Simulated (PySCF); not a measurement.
PySCF input (CCSD(T)/cc-pVDZ):

```python
from pyscf import gto, scf, mp, cc as ccmod

mol = gto.M(
    atom='''
    O     0.02020823    1.01983024    0.03651820
    H    -0.91858206    1.34752059    0.03195986
    Cl    0.04452448   -0.55918603   -0.01906502
    ''',
    basis='cc-pvdz',
    charge=1,
    spin=1,
    verbose=4,
)

mf = scf.UHF(mol)
mf.conv_tol = 1e-10
mf.max_cycle = 100
mf.kernel()
mo, _, stable, _ = mf.stability(return_status=True)
if not stable:
    mf.kernel(mf.make_rdm1(mo, mf.mo_occ))
mp2 = mp.MP2(mf, frozen=6).run()
cc = ccmod.CCSD(mf, frozen=6)
cc.max_cycle = 100
cc.kernel()
et = cc.ccsd_t()
print(f'E(CCSD(T)) = {cc.e_tot + et:.9f}')
```

Output:

```
PySCF version 2.14.0

[INPUT] verbose = 4
[INPUT] num. atoms = 3
[INPUT] num. electrons = 25
[INPUT] charge = 1
[INPUT] spin (= nelec alpha-beta = 2S) = 1
[INPUT] symmetry False subgroup None
[INPUT] Mole.unit = angstrom
[INPUT] Symbol           X                Y                Z      unit          X                Y                Z       unit  Magmom
[INPUT]  1 O      0.020208230000   1.019830240000   0.036518200000 AA    0.038188020162   1.927199847149   0.069009396562 Bohr   0.0
[INPUT]  2 H     -0.918582060000   1.347520590000   0.031959860000 AA   -1.735868516339   2.546444862312   0.060395382379 Bohr   0.0
[INPUT]  3 Cl     0.044524480000  -0.559186030000  -0.019065020000 AA    0.084139073039  -1.056708449383  -0.036027666359 Bohr   0.0

nuclear repulsion = 54.0118163314979
number of shells = 13
number of NR pGTOs = 74
number of NR cGTOs = 37
basis = cc-pvdz
ecp = {}

******** <class 'pyscf.scf.uhf.UHF'> ********
method = UHF
initial guess = minao
damping factor = 0
level_shift factor = 0
DIIS = <class 'pyscf.scf.diis.CDIIS'>
diis_start_cycle = 1
diis_space = 8
diis_damp = 0
SCF conv_tol = 1e-10
SCF conv_tol_grad = None
SCF max_cycles = 100
direct_scf = True
direct_scf_tol = 1e-13
number electrons alpha = 13  beta = 12
Set gradient conv threshold to 1e-05
init E= -535.067367653554
  alpha nocc = 13  HOMO = -0.325889190760503  LUMO = -0.0264551023453765
  beta  nocc = 12  HOMO = -0.376358435832591  LUMO = -0.325889190760503

WARN: HOMO -0.325889190760503 >= LUMO -0.325889190760503

cycle= 1 E= -534.418579518111  delta_E= 0.649  |g|= 0.353  |ddm|= 1.23
  alpha nocc = 13  HOMO = -0.861557757252664  LUMO = -0.236211447813568
  beta  nocc = 12  HOMO = -0.842618380803022  LUMO = -0.422197254802508
  HOMO = -0.842618380803  LUMO = -0.422197254803  gap/eV = 11.44024
cycle= 2 E= -534.4786267428  delta_E= -0.06  |g|= 0.13  |ddm|= 0.377
  alpha nocc = 13  HOMO = -0.8132010237701  LUMO = -0.167205293474045
  beta  nocc = 12  HOMO = -0.794300302822704  LUMO = -0.346503397823144
  HOMO = -0.794300302823  LUMO = -0.346503397823  gap/eV = 12.18517
cycle= 3 E= -534.484614730336  delta_E= -0.00599  |g|= 0.0481  |ddm|= 0.0889
  alpha nocc = 13  HOMO = -0.806331064958451  LUMO = -0.164679273203189
  beta  nocc = 12  HOMO = -0.788335399814555  LUMO = -0.341498527085823
  HOMO = -0.788335399815  LUMO = -0.341498527086  gap/eV = 12.15905
cycle= 4 E= -534.485713559975  delta_E= -0.0011  |g|= 0.0193  |ddm|= 0.0406
  alpha nocc = 13  HOMO = -0.810047498241818  LUMO = -0.16454358876682
  beta  nocc = 12  HOMO = -0.791804381757495  LUMO = -0.338614296049904
  HOMO = -0.791804381757  LUMO = -0.33861429605  gap/eV = 12.33193
cycle= 5 E= -534.485957163019  delta_E= -0.000244  |g|= 0.00538  |ddm|= 0.0175
  alpha nocc = 13  HOMO = -0.809963704297258  LUMO = -0.164564183825894
  beta  nocc = 12  HOMO = -0.791538710084193  LUMO = -0.337654325020295
  HOMO = -0.791538710084  LUMO = -0.33765432502  gap/eV = 12.35082
cycle= 6 E= -534.4860041412  delta_E= -4.7e-05  |g|= 0.00315  |ddm|= 0.0082
  alpha nocc = 13  HOMO = -0.809971554790599  LUMO = -0.164538111174311
  beta  nocc = 12  HOMO = -0.791341660003154  LUMO = -0.337365040860035
  HOMO = -0.791341660003  LUMO = -0.33736504086  gap/eV = 12.35333
cycle= 7 E= -534.486033770557  delta_E= -2.96e-05  |g|= 0.00235  |ddm|= 0.0071
  alpha nocc = 13  HOMO = -0.809699609736706  LUMO = -0.164447031311544
  beta  nocc = 12  HOMO = -0.790980275457803  LUMO = -0.336975877271647
  HOMO = -0.790980275458  LUMO = -0.336975877272  gap/eV = 12.35409
cycle= 8 E= -534.486063554373  delta_E= -2.98e-05  |g|= 0.00186  |ddm|= 0.0093
  alpha nocc = 13  HOMO = -0.809388989210277  LUMO = -0.164514159764148
  beta  nocc = 12  HOMO = -0.790800840054734  LUMO = -0.336645996564995
  HOMO = -0.790800840055  LUMO = -0.336645996565  gap/eV = 12.35818
cycle= 9 E= -534.48608560812  delta_E= -2.21e-05  |g|= 0.00163  |ddm|= 0.00803
  alpha nocc = 13  HOMO = -0.808857896150749  LUMO = -0.16464191980697
  beta  nocc = 12  HOMO = -0.790529948555567  LUMO = -0.336094836509981
  HOMO = -0.790529948556  LUMO = -0.33609483651  gap/eV = 12.36581
cycle= 10 E= -534.486111481449  delta_E= -2.59e-05  |g|= 0.00142  |ddm|= 0.0105
  alpha nocc = 13  HOMO = -0.807988657063679  LUMO = -0.164902235650875
  beta  nocc = 12  HOMO = -0.790030704332301  LUMO = -0.335105883635034
  HOMO = -0.790030704332  LUMO = -0.335105883635  gap/eV = 12.37913
cycle= 11 E= -534.486147231193  delta_E= -3.57e-05  |g|= 0.00116  |ddm|= 0.0174
  alpha nocc = 13  HOMO = -0.806561505497597  LUMO = -0.165357794440824
  beta  nocc = 12  HOMO = -0.789138306169668  LUMO = -0.333394133750526
  HOMO = -0.78913830617  LUMO = -0.333394133751  gap/eV = 12.40143
cycle= 12 E= -534.486185212964  delta_E= -3.8e-05  |g|= 0.000643  |ddm|= 0.0277
  alpha nocc = 13  HOMO = -0.805507550875578  LUMO = -0.165667525926092
  beta  nocc = 12  HOMO = -0.788505869376206  LUMO = -0.332165452021406
  HOMO = -0.788505869376  LUMO = -0.332165452021  gap/eV = 12.41766
cycle= 13 E= -534.486197092628  delta_E= -1.19e-05  |g|= 0.000285  |ddm|= 0.0192
  alpha nocc = 13  HOMO = -0.805149646261722  LUMO = -0.165804859261419
  beta  nocc = 12  HOMO = -0.788315851449325  LUMO = -0.331931892270723
  HOMO = -0.788315851449  LUMO = -0.331931892271  gap/eV = 12.41884
cycle= 14 E= -534.486198303627  delta_E= -1.21e-06  |g|= 0.000132  |ddm|= 0.0063
  alpha nocc = 13  HOMO = -0.805094969817572  LUMO = -0.165814131191742
  beta  nocc = 12  HOMO = -0.788284022385834  LUMO = -0.331868114824843
  HOMO = -0.788284022386  LUMO = -0.331868114825  gap/eV = 12.41971
cycle= 15 E= -534.486198399233  delta_E= -9.56e-08  |g|= 8.05e-05  |ddm|= 0.000974
  alpha nocc = 13  HOMO = -0.805021249906969  LUMO = -0.165836242906549
  beta  nocc = 12  HOMO = -0.788232129580183  LUMO = -0.331713645172898
  HOMO = -0.78823212958  LUMO = -0.331713645173  gap/eV = 12.42250
cycle= 16 E= -534.486198425842  delta_E= -2.66e-08  |g|= 4.99e-05  |ddm|= 0.00146
  alpha nocc = 13  HOMO = -0.805071435165885  LUMO = -0.165821160033716
  beta  nocc = 12  HOMO = -0.788255009913261  LUMO = -0.331831526718963
  HOMO = -0.788255009913  LUMO = -0.331831526719  gap/eV = 12.41992
cycle= 17 E= -534.486198439653  delta_E= -1.38e-08  |g|= 2.32e-05  |ddm|= 0.000971
  alpha nocc = 13  HOMO = -0.805059198269421  LUMO = -0.165828248863772
  beta  nocc = 12  HOMO = -0.788246489820377  LUMO = -0.331785014738162
  HOMO = -0.78824648982  LUMO = -0.331785014738  gap/eV = 12.42095
cycle= 18 E= -534.486198442285  delta_E= -2.63e-09  |g|= 8.11e-06  |ddm|= 0.000315
  alpha nocc = 13  HOMO = -0.80505510889412  LUMO = -0.165829056031727
  beta  nocc = 12  HOMO = -0.788244184893068  LUMO = -0.33178093788953
  HOMO = -0.788244184893  LUMO = -0.33178093789  gap/eV = 12.42100
cycle= 19 E= -534.486198442394  delta_E= -1.08e-10  |g|= 4.18e-06  |ddm|= 5.63e-05
  alpha nocc = 13  HOMO = -0.80505849106112  LUMO = -0.165828752055345
  beta  nocc = 12  HOMO = -0.788246801455154  LUMO = -0.331787869726019
  HOMO = -0.788246801455  LUMO = -0.331787869726  gap/eV = 12.42088
cycle= 20 E= -534.486198442455  delta_E= -6.15e-11  |g|= 1.23e-06  |ddm|= 6.22e-05
  alpha nocc = 13  HOMO = -0.805058275543979  LUMO = -0.165828615031175
  beta  nocc = 12  HOMO = -0.788246627574068  LUMO = -0.331787480849292
  HOMO = -0.788246627574  LUMO = -0.331787480849  gap/eV = 12.42089
Extra cycle  E= -534.486198442458  delta_E= -2.84e-12  |g|= 8.71e-07  |ddm|= 1.45e-06
converged SCF energy = -534.486198442458  <S^2> = 0.76957245  2S+1 = 2.0194776
uhf_internal: lowest eigs of H = [0.0352638  0.07749259 0.20944036]
<class 'pyscf.scf.uhf.UHF'> wavefunction is stable in the internal stability analysis

******** <class 'pyscf.mp.ump2.UMP2'> ********
nocc = (np.int64(7), np.int64(6)), nmo = (31, 31)
frozen orbitals 6
E(UMP2) = -534.806790627743  E_corr = -0.320592185284717
E(SCS-UMP2) = -534.796058980737  E_corr = -0.309860538279495
E_corr(same-spin) = -0.0863654816101914
E_corr(oppo-spin) = -0.234226703674526

******** <class 'pyscf.cc.uccsd.UCCSD'> ********
CC2 = 0
CCSD nocc = (np.int64(7), np.int64(6)), nmo = (31, 31)
frozen orbitals 6
max_cycle = 100
direct = 0
conv_tol = 1e-07
conv_tol_normt = 1e-06
diis_space = 6
diis_start_cycle = 0
diis_start_energy_diff = 1e+09
Init t2, MP2 energy = -0.320592187377383
Init E_corr(UCCSD) = -0.32059218737816
cycle = 1  E_corr(UCCSD) = -0.325877485827609  dE = -0.00528529845  norm(t1,t2) = 0.073191
cycle = 2  E_corr(UCCSD) = -0.336068626083381  dE = -0.0101911403  norm(t1,t2) = 0.0249593
cycle = 3  E_corr(UCCSD) = -0.337245824533838  dE = -0.00117719845  norm(t1,t2) = 0.0148119
cycle = 4  E_corr(UCCSD) = -0.33932957009853  dE = -0.00208374556  norm(t1,t2) = 0.00892124
cycle = 5  E_corr(UCCSD) = -0.339082244646061  dE = 0.000247325452  norm(t1,t2) = 0.00427932
cycle = 6  E_corr(UCCSD) = -0.33903856025735  dE = 4.36843887e-05  norm(t1,t2) = 0.00127976
cycle = 7  E_corr(UCCSD) = -0.339083714091782  dE = -4.51538344e-05  norm(t1,t2) = 0.000448633
cycle = 8  E_corr(UCCSD) = -0.339080303612406  dE = 3.41047938e-06  norm(t1,t2) = 0.000149746
cycle = 9  E_corr(UCCSD) = -0.339077001721442  dE = 3.30189096e-06  norm(t1,t2) = 6.24983e-05
cycle = 10  E_corr(UCCSD) = -0.339076733332692  dE = 2.6838875e-07  norm(t1,t2) = 2.16873e-05
cycle = 11  E_corr(UCCSD) = -0.339076765122345  dE = -3.17896524e-08  norm(t1,t2) = 9.61287e-06
cycle = 12  E_corr(UCCSD) = -0.339076670160898  dE = 9.49614464e-08  norm(t1,t2) = 4.37307e-06
cycle = 13  E_corr(UCCSD) = -0.339076572701533  dE = 9.74593659e-08  norm(t1,t2) = 2.33193e-06
cycle = 14  E_corr(UCCSD) = -0.339076511530753  dE = 6.11707794e-08  norm(t1,t2) = 1.3002e-06
cycle = 15  E_corr(UCCSD) = -0.33907651658844  dE = -5.05768671e-09  norm(t1,t2) = 5.59265e-07
UCCSD converged
E(UCCSD) = -534.8252749590464  E_corr = -0.3390765165884398
UCCSD(T) correction = -0.00979477276578027
E(CCSD(T)) = -534.835069732
```
